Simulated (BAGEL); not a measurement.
# PBE0/6-31G(d) (density fitting with cc-pvqz-jkfit, spherical functions) run of C6H12 (SMILES C=CCCCC)

Aim: the energy change on altering one bond length of C6H12 at PBE0/6-31G* (density fitting with cc-pvqz-jkfit, spherical functions), from 2 runs. 

Program for the calculation: BAGEL 1.2.2.

3 further runs of the same task are left out: 3 set aside as unsound or not needed. Runs told in other sessions of the task aren't counted.

## Step 1: Starting point

C6H12: 18 atoms, total charge 0, spin state singlet. As SMILES, `C=CCCCC`. Geometry: relaxed at PBE0-D4/def2-TZVP. This is one conformer, not always the lowest.

Some bond lengths: C1–C2 1.326 Å, C2–C3 1.492 Å, C3–C4 1.531 Å, C4–C5 1.524 Å, C5–C6 1.520 Å, C1–H7 1.084 Å, C1–H8 1.086 Å, C2–H9 1.089 Å, C3–H10 1.097 Å, C3–H11 1.094 Å, C4–H12 1.096 Å, C4–H13 1.095 Å, C5–H14 1.095 Å, C5–H15 1.095 Å, C6–H16 1.092 Å, C6–H17 1.094 Å. Some angles: C1–C2–C3 124.9°, C2–C3–C4 113.7°, C3–C4–C5 115.3°, C4–C5–C6 114.1°, C1–C2–H9 118.5°, C3–C2–H9 116.6°, C2–C1–H7 121.7°, C2–C1–H8 121.3°, C2–C3–H10 109.2°, C2–C3–H11 109.2°.

## Step 2: A single-point energy at PBE0/6-31G(d) (density fitting with cc-pvqz-jkfit, spherical functions)

File dft.json:

```json
{ "bagel": [

{
  "title": "molecule",
  "basis": "6-31gs.json",
  "df_basis": "cc-pvqz-jkfit",
  "angstrom": true,
  "geometry": [
    { "atom": "C", "xyz": [    0.557260,   -2.464680,   -1.410260 ] },
    { "atom": "C", "xyz": [    0.256910,   -1.557210,   -0.491470 ] },
    { "atom": "C", "xyz": [    1.057370,   -0.329250,   -0.211220 ] },
    { "atom": "C", "xyz": [    0.323130,    0.973080,   -0.541800 ] },
    { "atom": "C", "xyz": [   -0.989470,    1.187860,    0.202760 ] },
    { "atom": "C", "xyz": [   -0.845170,    1.224200,    1.715550 ] },
    { "atom": "H", "xyz": [   -0.065590,   -3.336430,   -1.575290 ] },
    { "atom": "H", "xyz": [    1.443620,   -2.368500,   -2.030700 ] },
    { "atom": "H", "xyz": [   -0.640990,   -1.700710,    0.106950 ] },
    { "atom": "H", "xyz": [    1.345430,   -0.320820,    0.846750 ] },
    { "atom": "H", "xyz": [    1.988200,   -0.368130,   -0.784830 ] },
    { "atom": "H", "xyz": [    0.995820,    1.811240,   -0.325440 ] },
    { "atom": "H", "xyz": [    0.130050,    0.999120,   -1.619240 ] },
    { "atom": "H", "xyz": [   -1.426830,    2.131340,   -0.139440 ] },
    { "atom": "H", "xyz": [   -1.706150,    0.409590,   -0.080020 ] },
    { "atom": "H", "xyz": [   -1.797970,    1.454720,    2.197410 ] },
    { "atom": "H", "xyz": [   -0.124150,    1.987240,    2.023900 ] },
    { "atom": "H", "xyz": [   -0.501450,    0.267350,    2.116390 ] }
  ]
},
{ "title": "ks", "xc_func": "pbe0" },
{ "title": "print", "file": "orbitals.molden", "orbitals": true }

]}
```

The basis set 6-31G* is read from a file made from the Basis Set Exchange's data (not shown).

Started as:

```bash
$ BAGEL_NUM_THREADS=1 BAGEL dft.json > dft.out
```

The log of the run:

```text
* using 1 threads per process

  ===============================================================
  ===============================================================

  *** Geometry ***

  { "atom" : "C", "xyz" : [      1.053069,     -4.657570,     -2.665005 ] },
  { "atom" : "C", "xyz" : [      0.485490,     -2.942700,     -0.928744 ] },
  { "atom" : "C", "xyz" : [      1.998140,     -0.622192,     -0.399148 ] },
  { "atom" : "C", "xyz" : [      0.610627,      1.838855,     -1.023854 ] },
  { "atom" : "C", "xyz" : [     -1.869827,      2.244730,      0.383161 ] },
  { "atom" : "C", "xyz" : [     -1.597140,      2.313403,      3.241920 ] },
[... 10 lines of this table left out ...]
  { "atom" : "H", "xyz" : [     -0.234609,      3.755339,      3.824617 ] },
  { "atom" : "H", "xyz" : [     -0.947603,      0.505218,      3.999397 ] },

  Number of auxiliary basis functions:     1248

  Since a DF basis is specified, we compute 2- and 3-index integrals:
    o Being stored without compression. Storage requirement is 0.116 GB

  Number of basis functions:      108
  Number of electrons      :       48

    * METHOD: MOLECULE                             2.50

  *** Kohn-Sham DFT ***

    * Removing 38323 points whose weight is below 1.00e-10
    * Grid points: 229985

  === Nuclear Repulsion ===
   236.3370635369

       - DIIS with orbital gradients will be used.

  === KS iteration (pbe0 / 6-31gs.json) ===
      0       -180.73743388          0.13675276           1.24
      1       -161.78906925          0.14034950           1.17
      2       -161.93621226          0.21231828           1.14
      3       -202.99065009          0.12215779           1.14
      4       -223.80198237          0.08211752           1.16
      5       -214.15002861          0.12822902           1.12
[... 11 lines of this table left out ...]
     17       -235.54034447          0.00000003           1.26
     18       -235.54034447          0.00000001           1.23
    * SCF iteration converged.

    * Permanent dipole moment:
           (    0.023798,    -0.135481,    -0.054027) a.u.

    * METHOD: KS                                  24.68

    * METHOD: PRINT                                0.02

  ===============================================================
```

It took 28 s on 1 thread of Arm Neoverse V2, shared host; peak memory 1.1 GiB.

## Step 3: The distorted shape, same level

File dft.json:

```json
{ "bagel" : [

{
  "title" : "molecule",
  "basis" : "6-31gs.json",
  "df_basis" : "cc-pvqz-jkfit",
  "angstrom" : "true",
  "geometry" : [
    { "atom" : "C", "xyz" : [    0.413224,   -2.468895,   -1.939268 ] },
    { "atom" : "C", "xyz" : [    0.112874,   -1.561425,   -1.020478 ] },
    { "atom" : "C", "xyz" : [    0.913334,   -0.333465,   -0.740228 ] },
    { "atom" : "C", "xyz" : [    0.179094,    0.968865,   -1.070808 ] },
    { "atom" : "C", "xyz" : [   -1.133506,    1.183645,   -0.326248 ] },
    { "atom" : "C", "xyz" : [   -0.989206,    1.219985,    1.186542 ] },
    { "atom" : "H", "xyz" : [   -0.209626,   -3.340645,   -2.104298 ] },
    { "atom" : "H", "xyz" : [    1.299584,   -2.372715,   -2.559708 ] },
    { "atom" : "H", "xyz" : [   -0.785026,   -1.704925,   -0.422058 ] },
    { "atom" : "H", "xyz" : [    1.345430,   -0.320820,    0.846750 ] },
    { "atom" : "H", "xyz" : [    1.844164,   -0.372345,   -1.313838 ] },
    { "atom" : "H", "xyz" : [    0.851784,    1.807025,   -0.854448 ] },
    { "atom" : "H", "xyz" : [   -0.013986,    0.994905,   -2.148248 ] },
    { "atom" : "H", "xyz" : [   -1.570866,    2.127125,   -0.668448 ] },
    { "atom" : "H", "xyz" : [   -1.850186,    0.405375,   -0.609028 ] },
    { "atom" : "H", "xyz" : [   -1.942006,    1.450505,    1.668402 ] },
    { "atom" : "H", "xyz" : [   -0.268186,    1.983025,    1.494892 ] },
    { "atom" : "H", "xyz" : [   -0.645486,    0.263135,    1.587382 ] }
  ]
},
{
  "title" : "ks",
  "xc_func" : "pbe0"
},
{
  "title" : "print",
  "file" : "orbitals.molden",
  "orbitals" : "true"
}

]}
```

The basis set 6-31G* is read from a file made from the Basis Set Exchange's data (not shown).

Started as:

```bash
$ BAGEL_NUM_THREADS=1 BAGEL dft.json > dft.out
```

The log of the run:

```text
* using 1 threads per process

  ===============================================================
  ===============================================================

  *** Geometry ***

  { "atom" : "C", "xyz" : [      0.780880,     -4.665535,     -3.664685 ] },
  { "atom" : "C", "xyz" : [      0.213301,     -2.950666,     -1.928424 ] },
  { "atom" : "C", "xyz" : [      1.725951,     -0.630158,     -1.398828 ] },
  { "atom" : "C", "xyz" : [      0.338439,      1.830890,     -2.023534 ] },
  { "atom" : "C", "xyz" : [     -2.142016,      2.236765,     -0.616519 ] },
  { "atom" : "C", "xyz" : [     -1.869328,      2.305438,      2.242239 ] },
[... 10 lines of this table left out ...]
  { "atom" : "H", "xyz" : [     -0.506798,      3.747374,      2.824936 ] },
  { "atom" : "H", "xyz" : [     -1.219792,      0.497253,      2.999717 ] },

  Number of auxiliary basis functions:     1248

  Since a DF basis is specified, we compute 2- and 3-index integrals:
    o Being stored without compression. Storage requirement is 0.116 GB

  Number of basis functions:      108
  Number of electrons      :       48

    * METHOD: MOLECULE                             2.39

  *** Kohn-Sham DFT ***

    * Removing 37713 points whose weight is below 1.00e-10
    * Grid points: 230595

  === Nuclear Repulsion ===
   234.4902636141

       - DIIS with orbital gradients will be used.

  === KS iteration (pbe0 / 6-31gs.json) ===
      0       -179.94301485          0.13523240           1.24
      1       -163.19877338          0.14054194           1.21
      2       -161.95143220          0.20499485           1.18
      3       -206.10975137          0.11399334           1.19
      4       -230.11290428          0.06307362           1.17
      5       -222.16040876          0.07867813           1.18
[... 14 lines of this table left out ...]
     20       -235.46869740          0.00000001           1.18
     21       -235.46869740          0.00000000           1.21
    * SCF iteration converged.

    * Permanent dipole moment:
           (    0.129159,    -0.095351,     0.231872) a.u.

    * METHOD: KS                                  28.85

    * METHOD: PRINT                                0.02

  ===============================================================
```

Wall time 32 s (1 thread of Arm Neoverse V2, shared host); peak memory 1.1 GiB.

## Step 4: Outcome

Level: PBE0/6-31G* (density fitting with cc-pvqz-jkfit, spherical functions).

```
                                                          quantity          value
                                         first shape: total energy  -235.54034 Eh
                                        first shape: dipole moment         0.38 D
                                          first shape: HOMO energy       -7.07 eV
                                          first shape: LUMO energy        0.91 eV
                                        first shape: HOMO–LUMO gap        7.98 eV
                                     distorted shape: total energy  -235.46870 Eh
                                    distorted shape: dipole moment         0.72 D
                                      distorted shape: HOMO energy       -6.99 eV
                                      distorted shape: LUMO energy       -0.10 eV
                                    distorted shape: HOMO–LUMO gap        6.89 eV
energy change with the C3–H10 bond stretched from 1.097 to 1.645 Å       1.950 eV
```

With the C3–H10 bond stretched from 1.097 to 1.645 Å the energy rises by 1.95 eV (188 kJ/mol). The first shape isn't relaxed at this level, so the change isn't measured from a minimum.
